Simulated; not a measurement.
Saddle point of C3H5NO, singlet (C₃H₅NO (C=CC(N)=O) → C₃H₅NO (C=CC(=N)O); bonds formed: H1–O6; bonds broken: H1–N2), PBE0-D4/def2-TZVP structure:

```tsv
atom	x (Å)	y (Å)	z (Å)
H1	-1.0614	-1.9669	-0.6813
N2	-0.6887	-0.8222	-1.2157
C3	-0.3334	-0.7809	0.0390
C4	0.3434	0.2585	0.8146
C5	0.7092	1.4310	0.3144
O6	-0.6924	-1.8931	0.5725
H7	-0.5374	-0.0970	-1.8998
H8	0.5290	0.0033	1.8516
H9	0.5242	1.6942	-0.7216
H10	1.2074	2.1732	0.9263
```

Energies are electronic, without zero-point energy. Barriers and step energies count from the start structure reached by relaxing down the imaginary mode; all methods use the PBE0-D4 structures, on which another method's saddle can fall below an end. Computed with an electronic-structure code (basis: def2-TZVPP, with def2-QZVPP for the basis limit); correlated methods freeze the cores. B3LYP uses VWN-RPA correlation. Extrapolation: Hartree–Fock as exp(−7.88 √X), correlation as X^−2.97.

| method | barrier (kcal/mol) | step energy (kcal/mol) |
| --- | --- | --- |
| SPW92 | ? | 11.83 |
| PBE-D4 | 39.86 | 12.12 |
| BLYP-D4 | 42.47 | 12.19 |
| r2SCAN-D4 | 43.18 | 12.23 |
| B97M-V | 46.18 | 11.77 |
| PBE0-D4 | 44.22 | 12.22 |
| B3LYP-D4 | ? | 12.30 |
| r2SCAN0-D4 | 46.14 | 12.26 |
| BHLYP-D4 | 50.80 | 12.52 |
| CAM-B3LYP-D4 | 46.33 | 12.36 |
| wB97X-V | 46.43 | 12.26 |
| wB97M-V | 45.51 | 11.49 |
| B2PLYP | 45.31 | 12.02 |
| PBE-QIDH | ? | 12.05 |
| RPA on PBE | 44.23 | 10.33 |
| HF | 59.11 | 13.04 |
| MP2 | 44.06 | 11.20 |
| CCSD | 48.12 | 10.71 |
| CCSD(T) | 45.45 | 10.44 |

Question: Fill in the withheld barriers. (To be estimated.)

Answer: Computed: SPW92 36.05; PBE-QIDH 45.82; B3LYP-D4 45.70 kcal/mol. Each is the energy of the saddle less that of the start structure, by the same method.

For comparison, the barrier by CCSD(T) at an estimated basis limit (MP2 extrapolated from triple and quadruple zeta, plus CCSD(T) − MP2 in triple zeta) is 45.11 kcal/mol.

No T1 diagnostic of these runs exceeds 0.019. The restricted Hartree–Fock reference is unstable towards an unrestricted one at one or more of these structures.

For scale, one of the runs: CCSD(T)/def2-TZVPP, 225 basis functions, launched by `dft run in.yaml --threads 4 --pin off --events-out ev --progress --plain --max-ram 9574MiB`. Time: 96 s of wall clock on 4 CPU threads of an Arm Neoverse V1; the host was shared. Peak host memory: 4 GiB.
